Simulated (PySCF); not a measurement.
Species: butadiene monoxide, C4H6O.
SMILES with atom numbers: `[CH2:1]=[CH:2][C@@H:3]1[CH2:4][O:5]1` (hydrogens: H6, H7 on C1; H8 on C2; H9 on C3; H10, H11 on C4)

The same species was optimised twice, with GFN2-xTB and with PBE0-D3(BJ)/def2-SVP (PySCF), and the same property calculations (PySCF, gas phase) were run on both structures.

```csv
coordinate,GFN2-xTB,PBE0-D3(BJ)/def2-SVP,change
C1–H6 (Å),1.078,1.095,+0.017
C1–H7 (Å),1.076,1.092,+0.016
C3–O5 (Å),1.402,1.417,+0.015
C2–H8 (Å),1.081,1.096,+0.015
C4–H11 (Å),1.084,1.098,+0.014
C4–H10 (Å),1.084,1.098,+0.014
C1=C2 (Å),1.321,1.334,+0.013
C3–H9 (Å),1.088,1.099,+0.011
C4–O5 (Å),1.393,1.403,+0.010
C3–C4 (Å),1.472,1.470,-0.002
C2–C3 (Å),1.475,1.475,0.000
C2–C3–O5 (°),118.1,116.6,-1.5
C2–C3–C4 (°),120.6,121.5,+0.9
C3–O5–C4 (°),63.6,62.8,-0.8
C1–C2–H8 (°),121.5,120.7,-0.8
H6–C1–H7 (°),116.5,117.2,+0.7
C3–C4–O5 (°),58.5,59.1,+0.6
C1–C2–C3 (°),123.5,123.9,+0.4
C2–C1–H6 (°),121.7,121.3,-0.4
C1–C2–C3–C4 (°),-142,-145,-3
```

Rotational constants: A = 17976, B = 3162, C = 3076 MHz (GFN2-xTB) against A = 17754, B = 3132, C = 3048 MHz (PBE0-D3(BJ)/def2-SVP). Point groups within 0.08 Å: C1 and C1.

On the GFN2-xTB structure: HOMO (eV) -7.44 [PBE0/pcSseg-1]; LUMO (eV) -0.03 [PBE0/pcSseg-1]; dipole (D) 1.84 [PBE0/pcSseg-1]; GIAO shielding of C1 (ppm) 62.8 [PBE0/pcSseg-1]; GIAO shielding of C2 (ppm) 38.0 [PBE0/pcSseg-1]; GIAO shielding of C3 (ppm) 134.3 [PBE0/pcSseg-1]; GIAO shielding of C4 (ppm) 140.7 [PBE0/pcSseg-1]; GIAO shielding of O5 (ppm) 309.2 [PBE0/pcSseg-1].

What do these properties become on the PBE0-D3(BJ)/def2-SVP structure?

```
                                    property          level  on GFN2-xTB  on PBE0-D3(BJ)/def2-SVP  change
                                   HOMO (eV)  PBE0/pcSseg-1        -7.44                    -7.43   +0.01
                                   LUMO (eV)  PBE0/pcSseg-1        -0.03                    -0.12   -0.09
                                  dipole (D)  PBE0/pcSseg-1         1.84                     1.89   +0.05
energy, GFN2-xTB geometry as zero (kcal/mol)  PBE0/pcSseg-1          0.0                     -0.5    -0.5
                  GIAO shielding of C1 (ppm)  PBE0/pcSseg-1         62.8                     58.9    -3.9
                  GIAO shielding of C2 (ppm)  PBE0/pcSseg-1         38.0                     35.7    -2.3
                  GIAO shielding of C3 (ppm)  PBE0/pcSseg-1        134.3                    132.1    -2.2
                  GIAO shielding of C4 (ppm)  PBE0/pcSseg-1        140.7                    137.2    -3.5
                  GIAO shielding of O5 (ppm)  PBE0/pcSseg-1        309.2                    303.3    -5.9
```

The heavy atoms differ by 0.022 Å rms after alignment. Among all bonds C1–H6 and C1–H7 change most and about equally (+0.016 to +0.017 Å). Changes are differences of the printed values. Neither structure is proved a minimum here.

Conformer computed: `[CH2:1]=[CH:2][C@@H:3]1[CH2:4][O:5]1`: C1–C2–C3–C4 -145°.

Wall times with 11 atoms in the input: PBE0-D3(BJ)/def2-SVP geometry optimisation, 14 s; PBE0/pcSseg-1 NMR shielding (2 runs), 7.2 to 25 s each. They ran on one thread (processor not recorded). The times give a sense of scale, and aren't a controlled comparison.
